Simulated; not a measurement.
Input file:

```yaml
crystal:
  periodic: [false, false, false]
  atoms:
    - {symbol: B, position_ang: [0.000000, 0.000000, 0.000000]}
    - {symbol: Al, position_ang: [0.000000, 0.000000, 5.406000]}
basis:
  gaussian: {orbitals: def2-mTZVP}
magnetization: {spin_polarized: false, initial_magnetization: 2}
correlation: {method: bccd_t, electrons: all, diis_vectors: 2}
scf: {omitted_lower_state_checks: [cluster_reference]}
output: {forces: true}
```

```sh
$ dft run in.yaml --threads 1 --pin off --events-out ev --progress --plain --max-ram 2393MiB
```

(1) Roughly how long does this take on 1 thread of Arm Neoverse N1, shared host, and how much host memory?

```
these checks for a lower state are left out or cut short: cluster_reference
365 factors; integrals over basis functions are off by at most 6.5e-4 eV
mean field evaluation 1: about -7246.6191 eV, gradient 6.2e0 eV
mean field evaluation 2: about -7246.6195 eV, gradient 6.2e0 eV
mean field evaluation 4: about -7246.9218 eV, gradient 6.2e0 eV
mean field evaluation 8: about -7247.2171 eV, gradient 3.5e0 eV
mean field evaluation 16: about -7249.0876 eV, gradient 1.6e-6 eV
mean field evaluation 32: about -7249.0719 eV, gradient 3.2e-7 eV
mean field evaluation 64: about -7249.0849 eV, gradient 9.1e-3 eV
mean field evaluation 96: about -7249.0719 eV, gradient 5.4e-3 eV
mean field evaluation 128: about -7249.0799 eV, gradient 9.9e-1 eV
mean field evaluation 160: about -7249.0489 eV, gradient 8.5e-1 eV
...
cycle  60  -5.12949603 eV  change   8.8e-10 eV  update   8.4e-9
cycle  61  -5.12949603 eV  change    2.3e-9 eV  update   9.7e-9
cycle  62  -5.12949603 eV  change  -5.5e-10 eV  update   8.6e-9
cycle  63  -5.12949603 eV  change  -2.3e-10 eV  update   8.5e-9
cycle  64  -5.12949603 eV  change  -3.4e-10 eV  update   7.4e-9
cycle  65  -5.12949603 eV  change   -1.0e-9 eV  update   7.7e-9
cycle   1  -5.12949579 eV  update   6.8e-8
cycle   2  -5.12949567 eV  change    1.1e-7 eV  update   2.8e-8
cycle   3  -5.12949565 eV  change    2.4e-8 eV  update   7.5e-9
cycle   4  -5.12949565 eV  change    5.5e-9 eV  update   3.0e-9
perturbative correction -0.07511743 eV, -0.0027605146 hartree
the calculation of the forces begins
Total energy: -7254.29225214 eV, -266.5903231304 hartree
Atom 0 at     0.000000     0.000000     0.000000 Å, force     0.000000    -0.000000     0.025481 eV/Å
Atom 1 at     0.000000     0.000000     5.406000 Å, force    -0.000000    -0.000000    -0.025481 eV/Å
Dipole moment:     0.000000    -0.000000     0.053784 e Å
Checks for a lower state left out: cluster_reference
```

Forces (eV/Å):
```
B    0.000  0.000  0.025
Al   0.000  0.000 -0.025
```

Results:

(1) 34 s wall and 0.24 GiB.
